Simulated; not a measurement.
## Scan of HAlMg, singlet

Starting geometry (PBE0/def2-TZVP stationary point for this spin, not checked as a minimum):

```yaml
atoms:
  - { symbol: Al, position_ang: [0.0000, -0.0563, 1.3575] }
  - { symbol: Mg, position_ang: [0.0000, 0.0005, -1.5347] }
  - { symbol: H, position_ang: [0.0000, 1.4949, 0.6687] }
```

From there the angle named below is changed in its plane at fixed bond lengths, both arms turning rigidly about the middle atom; atoms are numbered as listed. Energies are in eV, counted from the starting geometry at the same level.

Basis 6-31G. Correlated methods freeze the noble-gas cores. R marks a restricted (for open shells ROHF) determinant. Active spaces: valence = (6e, 9o) chosen from the atoms' valence shells. The metal's outer-core shells are frozen, which leaves out core–valence correlation.

Runs in a small pair space aren't shown, since their orbitals change along the scan.

Full CI is exact within this basis and frozen core; it isn't the basis-set limit.

| angle Mg2-Al1-H3 (°) | full CI | unpaired electrons (full CI) | error RMP2 | error RCCSD | error RCCSDT | error RCCSDTQ | error NEVPT2 (valence space) | error MRCISD+Q(relaxed) (valence space) |
| --- | --- | --- | --- | --- | --- | --- | --- | --- |
| 64.9 | 0.000 | 0.20 | 0.000 | 0.000 | 0.000 | 0.000 | 0.000 | 0.000 |
| 66.7 | -0.001 | 0.20 | 0.000 | -0.001 | 0.000 | 0.000 | 0.000 | 0.000 |
| 85.5 | -0.003 | 0.21 | 0.001 | -0.004 | 0.000 | 0.000 | 0.001 | 0.000 |
| 104.9 | 0.018 | 0.24 | 0.012 | 0.000 | 0.000 | 0.000 | 0.001 | 0.000 |
| 122.2 | 0.087 | 0.27 | 0.027 | 0.004 | 0.001 | 0.000 | 0.000 | 0.000 |
| 138.5 | 0.210 | 0.29 | 0.040 | 0.004 | 0.001 | 0.000 | 0.000 | 0.000 |
| 160.0 | 0.437 | 0.27 | 0.045 | -0.005 | 0.001 | 0.000 | -0.001 | 0.000 |
| 180.0 | 0.572 | 0.23 | 0.038 | -0.014 | 0.000 | 0.000 | -0.004 | 0.000 |

Unpaired electrons are Σ n²(2−n)² over natural occupations. Errors are those of relative energies. In total energy the starting point itself misses full CI by: RMP2 0.841, RCCSD 0.057, RCCSDT 0.005, RCCSDTQ 0.000, NEVPT2 (valence space) 0.115, MRCISD+Q(relaxed) (valence space) -0.002 eV.

Spread of the error over the points with a reference, to 180.0 ° (largest less smallest): RCCSDTQ 0.000, MRCISD+Q(relaxed) (valence space) 0.001, RCCSDT 0.001, NEVPT2 (valence space) 0.005, RCCSD 0.019, RMP2 0.046 eV.

Run times: 200 timed runs behind this (inputs of 3 atoms) needed 0.3 to 17 s of wall time each (median 2.1 s), on one thread of Arm Neoverse V1. Of these: CCSD(T)/6-31G (16 runs), 0.3 to 3.4 s each; PBE0/6-31G (16 runs), 0.57 to 7 s each; PBE/6-31G (8 runs), 1.1 to 6.5 s each; CCSDT(Q)/6-31G (16 runs), 0.66 to 5.5 s each; CCSDTQ/6-31G (16 runs), 1.9 to 17 s each. Launch command: `dft run in.yaml --threads 1 --pin off --events-out ev --progress --plain --max-ram 2393MiB`. The times give a sense of scale, and aren't a controlled comparison. The hosts were shared, and the program was a development build.
